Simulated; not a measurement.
Width of the whole s-p valence band of zinc-blende AlSb at several levels of theory

No measured value is used here.

```csv
level (code),value (eV),cell (Å³/atom)
LDA,(withheld),28.87
PBE,10.73,28.87
RPBE,10.70,28.87
rVV10,10.45,30.49
r²SCAN,11.16,28.87
dielectric-dependent PBE hybrid,11.17,28.87
Hartree–Fock,(withheld),28.87
```

Q: Some entries are withheld; supply them.

A: 
- LDA, value (eV): 10.78
- Hartree–Fock, value (eV): 15.20

Widths are read from band energies on the run's k points.  Values are at the measured cell; rVV10 at the level's own equilibrium cell. Cutoffs and k meshes differ between the levels. The program's density-functional and Hartree–Fock values are scalar-relativistic unless marked +SOC, with PAW data made under PBE.
